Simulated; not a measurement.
`OC(Cl)CF` + H₂ → `CC(O)Cl` + H–F at 600 K and 1 bar (hydrogenolysis of a C–F bond).

Calculated with an electronic-structure code (gas phase, PBE0-D4/def2-TZVP geometries, no zero-point term in ΔE). CCSD(T)/CBS is the MP2 limit (def2-TZVPP, def2-QZVPP) plus CCSD(T) − MP2 in def2-TZVPP, frozen cores. This one scheme is used for every species. Each species was taken in one conformer, which may not be the lowest.

```json
{"species": "`OC(Cl)CF`", "CCSD(T)/CBS energy (Eh)": "-713.24504", "H − E (kJ/mol)": "219.4", "S (J/(mol·K))": "389.1"}
{"species": "H₂", "CCSD(T)/CBS energy (Eh)": "-1.17544", "H − E (kJ/mol)": "43.9", "S (J/(mol·K))": "150.8"}
{"species": "`CC(O)Cl`", "CCSD(T)/CBS energy (Eh)": "-614.06791", "H − E (kJ/mol)": "233.5", "S (J/(mol·K))": "365.8"}
{"species": "H–F", "CCSD(T)/CBS energy (Eh)": "-100.39570", "H − E (kJ/mol)": "42.3", "S (J/(mol·K))": "194.0"}
```

H − E and S are ideal-gas, rigid-rotor, harmonic terms from PBE0-D4/def2-TZVP, for one conformer and one mirror image of each species. For small species the MP2-based limit differs from directly extrapolated CCSD(T) by up to some mEh (0.8 for H₂); such offsets cancel only in part. 1 Eh = 2625.50 kJ/mol, R = 8.31446 J/(mol·K).

Q: By hand: ΔE, ΔH, ΔS and ΔG.

A: ΔE = (-614.06791) + (-100.39570) − (-713.24504) − (-1.17544) = -0.04313 Eh = -113.2 kJ/mol. Δ(H − E) = 233.5 + 42.3 − 219.4 − 43.9 = 12.5, so ΔH = -100.7 kJ/mol. ΔS = 365.8 + 194.0 − 389.1 − 150.8 = 19.9 J/(mol·K). ΔG = -100.7 − 600 × (19.9)/1000 = -112.6 kJ/mol.

Q: By hand: the equilibrium constant, and the temperature at which ΔG would vanish if ΔH and ΔS stayed fixed.

A: log₁₀ K = −ΔG/(RT ln 10) = 9.8. ΔH and −TΔS have one sign here, so there is no such temperature.

ΔH outweighs TΔS. A doubt of 5 kJ/mol in ΔE shifts log₁₀ K by 0.4 here. Other conformers and mirror images would add mixing entropy, several J/(mol·K) or more a flexible species. These are equilibria of isolated gas molecules and say nothing of rates. Largest T1 diagnostic: 0.011 (customary marks: 0.02 for closed shells, 0.045 for open ones).

Wall-clock times of runs on species here (2 to 9 atoms): CCSD(T)/def2-QZVPP single point (2 runs), 0.15 to 0.75 s each on 2 threads; PBE0-D4/def2-TZVPP single point (4 runs), 0.05 to 5.5 s each on 2 to 4 threads; PBE0-D4/def2-TZVP relaxation (4 runs), 0.15 to 38 s each on 2 to 4 threads; MP2/def2-QZVPP single point (2 runs), 12 to 36 s each on 2 to 4 threads; CCSD(T)/def2-TZVPP single point (4 runs), 0.1 s to 2.5 min each on 2 to 4 threads; PBE0-D4/def2-TZVP vibrational analysis (4 runs), 0.15 s to 3.3 min each on 2 to 4 threads. They ran on Arm Neoverse N1 or Intel Xeon Platinum 8581C (where recorded). Some hosts were shared with other jobs. The program was a development build.
